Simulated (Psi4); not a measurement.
# BCl (SMILES [B]Cl) at MN15/6-311+G(d,p) (sweep point 4)

What is the vertical electron affinity of BCl at MN15/6-311+G** (sweep point 4)? 

The calculation is run with Psi4 1.11.

4 further runs of the same task are left out: 4 set aside as unsound or not needed.

### Step 1. The system as given

The species is BCl (2 atoms), meant as a singlet with charge 0. As SMILES, `[B]Cl`. The coordinates come from a PBE0-D4/def2-TZVP relaxation.

Bond lengths: B1–Cl2 1.718 Å.

### Step 2. A single-point energy at MN15/6-311+G(d,p) (sweep point 4)

Contents of bcl.in:

```
memory 1.6 GB

molecule m {
  0 1
  B      0.00000000     0.00000000    -0.13163832
  Cl     0.00000000     0.00000000     3.11462770
  units bohr
  symmetry c1
}

set globals {
  reference            rks
  puream               true
  scf_type             pk
  dft_radial_points    50
  dft_spherical_points 194
}

E, wfn = energy('mn15/6-311+G**', return_wfn=True)
```

Run with:

```
$ psi4 -i bcl.in -o bcl.out -n 1
```

bcl.out:

```text
[...]
  Running in c1 symmetry.
[...]
  Nuclear repulsion =   26.183929313346905
[...]
  Multiplicity = 1
[...]
  Nalpha       = 11
  Nbeta        = 11
[...]
    Number of basis functions: 52
[...]
   @RKS iter   1:  -484.87653678945833   -3.49092e-01   3.93762e-03 ADIIS/DIIS
[...]
   @RKS iter   7:  -484.89406633232744   -7.61870e-08   3.71076e-07 DIIS
[...]
    Orbital Energies [Eh]
    ---------------------
    Doubly Occupied:
       1A   -100.450407     2A     -9.253803     3A     -7.271732
       4A     -7.267364     5A     -7.267364     6A     -6.799781
       7A     -0.925212     8A     -0.551340     9A     -0.434654
      10A     -0.434654    11A     -0.300911
[...]
  @RKS Final Energy:  -484.89406633232744
   => Energetics <=
    Nuclear Repulsion Energy =             26.1839293133469049
    One-Electron Energy =                -719.4241630922716695
    Two-Electron Energy =                 226.6616329559496705
    DFT Exchange-Correlation Energy =     -18.3154655093522862
    Empirical Dispersion Energy =           0.0000000000000000
    VV10 Nonlocal Energy =                  0.0000000000000000
    Total Energy =                       -484.8940663323273839
[...]
 Multipole Moments:
 ------------------------------------------------------------------------------------
     Multipole            Electronic (a.u.)      Nuclear  (a.u.)        Total (a.u.)
 ------------------------------------------------------------------------------------
 L = 1.  Multiply by 2.5417464519 to convert [e a0] to [Debye]
 Dipole X            :          0.0000000            0.0000000            0.0000000
 Dipole Y            :          0.0000000            0.0000000            0.0000000
 Dipole Z            :         -0.3439398            0.8694190            0.5254792
 Magnitude           :                                                    0.5254792
[...]
```

Wall time 3.9 s (1 thread of Intel Xeon at 2.70GHz, shared host); peak memory 0.27 GiB.

### Step 3. The doublet anion

Contents of input.in:

```
memory 1600 mb

molecule mol {
  -1 2
  B      0.00000000     0.00000000    -0.13163832
  Cl     0.00000000     0.00000000     3.11462770
  units bohr
  symmetry c1
}

set reference uks
set puream true
set scf_type pk
set dft_radial_points 50
set dft_spherical_points 194
set maxiter 100

E = energy("mn15/6-311+G**")
```

Run with:

```
$ psi4 -i input.in -o input.out -n 1
```

input.out:

```text
[...]
  Running in c1 symmetry.
[...]
  Nuclear repulsion =   26.183929313346905
[...]
  Multiplicity = 2
[...]
  Nalpha       = 12
  Nbeta        = 11
[...]
    Number of basis functions: 52
[...]
   @UKS iter   1:  -484.76620187066669   -2.38757e-01   7.29896e-03 DIIS/ADIIS
[...]
   @UKS iter   9:  -484.88316475409698   -1.05911e-07   8.37755e-07 DIIS
[...]
   @S^2 Observed:                7.552005070E-01
[...]
    Orbital Energies [Eh]
    ---------------------
    Alpha Occupied:
       1A   -100.221245     2A     -9.025679     3A     -7.043860
       4A     -7.040283     5A     -7.037607     6A     -6.523706
       7A     -0.699394     8A     -0.327636     9A     -0.219232
      10A     -0.217912    11A     -0.071783    12A      0.063935
    Alpha Virtual:
      13A      0.157860    14A      0.172379    15A      0.198030
      16A      0.198672    17A      0.224794    18A      0.246469
      19A      0.273603    20A      0.276124    21A      0.329937
      22A      0.374099    23A      0.561256    24A      0.575797
      25A      0.594963    26A      0.663123    27A      0.670605
[...]
  @UKS Final Energy:  -484.88316475409698
   => Energetics <=
    Nuclear Repulsion Energy =             26.1839293133469049
    One-Electron Energy =                -724.4903358392133441
    Two-Electron Energy =                 231.8567718393434518
    DFT Exchange-Correlation Energy =     -18.4335300675739333
    Empirical Dispersion Energy =           0.0000000000000000
    VV10 Nonlocal Energy =                  0.0000000000000000
    Total Energy =                       -484.8831647540969811
[...]
 Multipole Moments:
 ------------------------------------------------------------------------------------
     Multipole            Electronic (a.u.)      Nuclear  (a.u.)        Total (a.u.)
 ------------------------------------------------------------------------------------
 L = 1.  Multiply by 2.5417464519 to convert [e a0] to [Debye]
 Dipole X            :         -0.0000000            0.0000000           -0.0000000
 Dipole Y            :          0.0000000            0.0000000            0.0000000
 Dipole Z            :          1.9612836            0.8694190            2.8307027
 Magnitude           :                                                    2.8307027
[...]
```

It took 4.8 s on 1 thread of Intel Xeon at 2.70GHz, shared host; peak memory 0.27 GiB.

### Step 4. Results

At MN15/6-311+G** (sweep point 4):

| quantity | value |
| --- | --- |
| singlet BCl: total energy | -484.89407 Eh |
| singlet BCl: dipole moment | 1.34 D |
| singlet BCl: HOMO energy | -8.19 eV |
| singlet BCl: LUMO energy | -1.24 eV |
| singlet BCl: HOMO–LUMO gap | 6.94 eV |
| doublet anion: total energy | -484.88316 Eh |
| doublet anion: HOMO energy (highest over α and β) | 1.74 eV |
| doublet anion: LUMO energy (lowest over α and β) | 4.30 eV |
| doublet anion: ⟨S²⟩ | 0.755 |
| vertical electron affinity (to the doublet anion) | -0.297 eV |

In words: The anion lies 0.30 eV (28.6 kJ/mol) above the neutral: the electron isn't bound at this level, and such a value depends on the basis. The HOMO (doublet anion) lies at positive energy, 1.74 eV; only total energies tell whether the electron is bound.
